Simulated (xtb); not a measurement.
# GFN1-xTB run of C4H4O2 (SMILES C=C1CC(=O)O1)

Aim: the vertical singlet–triplet gap of C4H4O2 at GFN1-xTB, from 2 runs. 

The calculation is run with xtb 6.7.1.

6 further runs of the same task are left out: 6 set aside as unsound or not needed.

## 1. The system as given

C4H4O2: 10 atoms, total charge 0, spin state singlet. SMILES: `C=C1CC(=O)O1`. The coordinates come from a GFN2-xTB relaxation.

Bond lengths: C1–C2 1.313 Å, C2–C3 1.506 Å, C3–C4 1.521 Å, C4–O5 1.185 Å, C2–O6 1.403 Å, C4–O6 1.371 Å, C1–H7 1.074 Å, C1–H8 1.074 Å, C3–H9 1.088 Å, C3–H10 1.088 Å. Some angles: C1–C2–C3 138.9°, C1–C2–O6 128.2°, C3–C2–O6 92.9°, C2–C3–C4 82.0°, C3–C4–O5 137.3°, C3–C4–O6 93.6°, O5–C4–O6 129.1°, C2–O6–C4 91.5°, C2–C1–H7 120.4°, C2–C1–H8 121.3°.

## 2. Energy and gradient at GFN1-xTB

.CHRG

```
0
```

.UHF

```
0
```

struc.xyz

```xyz
10
start
C     -0.418860    -1.696080     0.332120
C     -0.266290    -0.427330     0.031400
C      0.804810     0.630190     0.083790
C     -0.306970     1.484820    -0.504910
O     -0.449020     2.607050    -0.856780
O     -1.211320     0.455000    -0.513740
H      0.396380    -2.258450     0.747430
H     -1.354400    -2.199160     0.172010
H      1.141800     0.926410     1.074700
H      1.663870     0.477560    -0.566010
```

On the command line:

```
$ xtb struc.xyz --gfn 1 --json --grad -P 1 > struc.out
```

What it wrote:

```text
* xtb version 6.7.1
[...]
          :  # basis functions                  32          :
[...]
          :  # electrons                        32          :
[...]
          :  Hamiltonian                  GFN1-xTB          :
[...]
          :  net charge                          0          :
          :  unpaired electrons                  0          :
[...]
   *** convergence criteria satisfied after 10 iterations ***
[...]
         ::                     SUMMARY                     ::
         :::::::::::::::::::::::::::::::::::::::::::::::::::::
         :: total energy             -19.968519857380 Eh    ::
         :: gradient norm              0.010726862867 Eh/a0 ::
         :: HOMO-LUMO gap              4.879757352906 eV    ::
         ::.................................................::
         :: SCC energy               -20.185186821449 Eh    ::
         :: -> electrostatic           0.081305444943 Eh    ::
         :: repulsion energy           0.219611647098 Eh    ::
         :: dispersion energy         -0.002944683029 Eh    ::
         :: halogen bond corr.         0.000000000000 Eh    ::
         :: add. restraining           0.000000000000 Eh    ::
         :: total charge               0.000000000000 e     ::
         :::::::::::::::::::::::::::::::::::::::::::::::::::::
[...]
        16        2.0000           -0.4627663             -12.5925 (HOMO)
        17                         -0.2834385              -7.7128 (LUMO)
[...]
     #   Z sym  total        # sym  WBO       # sym  WBO       # sym  WBO
 ---------------------------------------------------------------------------
     1   6 C    3.985 --     2 C    1.906     7 H    0.975     8 H    0.969
     2   6 C    3.881 --     1 C    1.906     3 C    0.995     6 O    0.955
     3   6 C    3.992 --     2 C    0.995     9 H    0.957    10 H    0.956
                             4 C    0.956
     4   6 C    3.837 --     5 O    1.796     6 O    1.036     3 C    0.956
     5   8 O    2.044 --     4 C    1.796     6 O    0.126
     6   8 O    2.229 --     4 C    1.036     2 C    0.955     5 O    0.126
     7   1 H    1.002 --     1 C    0.975
     8   1 H    0.997 --     1 C    0.969
     9   1 H    0.996 --     3 C    0.957
    10   1 H    0.996 --     3 C    0.956
 ---------------------------------------------------------------------------
[...]
          | TOTAL ENERGY              -19.968519857380 Eh   |
          | GRADIENT NORM               0.010726862867 Eh/α |
          | HOMO-LUMO GAP               4.879757352906 eV   |
           -------------------------------------------------
[...]
```

Standard error:

```text
normal termination of xtb
```

It took 0.095 s on 1 thread of AMD EPYC 7R43 (Zen 3), shared host.

## 3. The triplet at the same level

start.xyz

```xyz
10
C4H4O2
C     -0.41886    -1.69608     0.33212
C     -0.26629    -0.42733     0.03140
C      0.80481     0.63019     0.08379
C     -0.30697     1.48482    -0.50491
O     -0.44902     2.60705    -0.85678
O     -1.21132     0.45500    -0.51374
H      0.39638    -2.25845     0.74743
H     -1.35440    -2.19916     0.17201
H      1.14180     0.92641     1.07470
H      1.66387     0.47756    -0.56601
```

On the command line:

```
$ xtb start.xyz --grad --chrg 0 -u 2 --gfn 1 > run.log
```

What it wrote:

```text
* xtb version 6.7.1
[...]
          :  # basis functions                  32          :
[...]
          :  # electrons                        32          :
[...]
          :  Hamiltonian                  GFN1-xTB          :
[...]
          :  net charge                          0          :
          :  unpaired electrons                  2          :
[...]
   *** convergence criteria satisfied after 25 iterations ***
[...]
         ::                     SUMMARY                     ::
         :::::::::::::::::::::::::::::::::::::::::::::::::::::
         :: total energy             -19.777888988180 Eh    ::
         :: gradient norm              0.244873426507 Eh/a0 ::
         :: HOMO-LUMO gap              0.700428983713 eV    ::
         ::.................................................::
         :: SCC energy               -19.994555952249 Eh    ::
         :: -> electrostatic           0.074930839221 Eh    ::
         :: repulsion energy           0.219611647098 Eh    ::
         :: dispersion energy         -0.002944683029 Eh    ::
         :: halogen bond corr.         0.000000000000 Eh    ::
         :: add. restraining           0.000000000000 Eh    ::
         :: total charge              -0.000000000000 e     ::
         :::::::::::::::::::::::::::::::::::::::::::::::::::::
[...]
        17        1.0000           -0.2729787              -7.4281 (HOMO)
        18        0.0000           -0.2472384              -6.7277 (LUMO)
[...]
     #   Z sym  total        # sym  WBO       # sym  WBO       # sym  WBO
 ---------------------------------------------------------------------------
     1   6 C    3.269 --     2 C    1.114     7 H    0.976     8 H    0.969
     2   6 C    3.496 --     1 C    1.114     6 O    1.079     3 C    1.019
                             4 C    0.168
     3   6 C    3.912 --     2 C    1.019     9 H    0.943    10 H    0.943
                             4 C    0.905
     4   6 C    3.793 --     5 O    1.631     6 O    0.977     3 C    0.905
                             2 C    0.168
     5   8 O    1.913 --     4 C    1.631
     6   8 O    2.245 --     2 C    1.079     4 C    0.977
     7   1 H    1.002 --     1 C    0.976
     8   1 H    0.997 --     1 C    0.969
     9   1 H    0.989 --     3 C    0.943
    10   1 H    0.989 --     3 C    0.943
[...]
          | TOTAL ENERGY              -19.777888988180 Eh   |
          | GRADIENT NORM               0.244873426507 Eh/α |
          | HOMO-LUMO GAP               0.700428983713 eV   |
           -------------------------------------------------
[...]
```

Standard error:

```text
normal termination of xtb
```

Wall time 0.09 s (1 thread of AMD EPYC 7R43 (Zen 3), shared host).

## 4. What came out

At GFN1-xTB:

| quantity | value |
| --- | --- |
| singlet: total energy | -19.96852 Eh |
| singlet: dipole moment | 4.72 D |
| singlet: HOMO energy | -12.59 eV |
| singlet: LUMO energy | -7.71 eV |
| singlet: HOMO–LUMO gap | 4.88 eV |
| singlet: dispersion energy | -7.73 kJ/mol |
| singlet: largest force on an atom | 0.333 eV/Å |
| triplet: total energy | -19.77789 Eh |
| triplet: dipole moment | 5.58 D |
| triplet: HOMO energy (partly filled) | -7.43 eV |
| triplet: LUMO energy | -6.73 eV |
| triplet: dispersion energy | -7.73 kJ/mol |
| triplet: largest force on an atom | 8.813 eV/Å |
| vertical energy of the triplet above the singlet | 5.187 eV |

**Reading.** The method runs without spin polarisation, so open shells lack the exchange term that lowers high spin: such gaps come out too high and can have the wrong sign. The largest force (singlet) is 0.33 eV/Å: the shape isn't a stationary point for this species at this level. At this shape the triplet lies 5.19 eV (120 kcal/mol) above the singlet.
